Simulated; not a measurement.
Abridged output of a molecular run:

```
Functional definition: HF
1739 factors; integrals over basis functions are off by at most 1.1e-3 eV
mean field evaluation 1: about -9981.7075 eV, gradient 4.7e1 eV
mean field evaluation 2: about -9982.0274 eV, gradient 4.8e1 eV
mean field evaluation 4: about -9986.5643 eV, gradient 4.3e0 eV
mean field evaluation 8: about -9986.6298 eV, gradient 2.5e-1 eV
mean field -9986.63002184 eV, -367.0018841217 hartree, gradient 1.2e-6 eV, S^2 0.000000; 0 other end points of the search recorded, 0 dependent functions left out
6 core orbitals not correlated: weight in the atoms' cores, before any rotation towards them, 1.000 or more for the frozen orbitals, at most 0.000 for the correlated occupied ones
reference -9986.63002184 eV, -367.0018841217 hartree; 19, 19 occupied and 259, 259 virtual orbitals, 1739 factors
second order -33.69434756 eV of doubles, -0.00000000 eV of singles
cycle   1  -33.73200828 eV  change   -3.8e-2 eV  update   1.1e-1
cycle   2  -34.46221760 eV  change   -7.3e-1 eV  update   3.1e-2
cycle   3  -34.62029041 eV  change   -1.6e-1 eV  update   1.5e-2
cycle   4  -34.60481622 eV  change    1.5e-2 eV  update   3.3e-3
cycle   5  -34.60378451 eV  change    1.0e-3 eV  update   1.5e-3
cycle   6  -34.60491228 eV  change   -1.1e-3 eV  update   4.7e-4
cycle   7  -34.60468247 eV  change    2.3e-4 eV  update   1.7e-4
cycle   8  -34.60456733 eV  change    1.2e-4 eV  update   5.1e-5
cycle   9  -34.60457597 eV  change   -8.6e-6 eV  update   1.7e-5
perturbative correction -1.25368451 eV, -0.0460720559 hartree
Total energy: -10022.48828232 eV, -368.3196508887 hartree
```

Its atoms:

```xyz
13

C     0.750   -0.257   -1.402
C     0.149   -1.041   -0.256
O    -0.944   -0.385    0.372
C    -0.609    0.529    1.338
O    -0.264    1.760    0.847
F    -1.720    0.642    2.122
H    -0.016   -0.015   -2.141
H     1.207    0.671   -1.057
H     1.519   -0.858   -1.894
H     0.913   -1.276    0.496
H    -0.259   -1.988   -0.615
H     0.224    0.189    1.964
H    -0.951    2.030    0.226
```

Q: Which basis set was used?
A. def2-TZVPP
B. cc-pV(D+d)Z
C. cc-pV(Q+d)Z
D. def2-SVPD

A: A. It gives 284 functions.

Q: Write the keys of the input that set method, charge and spin (a neutral closed shell needs none for the last two).

A: 
```yaml
correlation: {method: ccsd_t}
```

Wall time of a run on this molecule (13 atoms): CCSD(T)/def2-TZVPP single point, 3.7 s. It ran on one NVIDIA H100 GPU, with 2 threads of AMD EPYC 7R13. The host and GPU were shared with other jobs. The program was a development build.
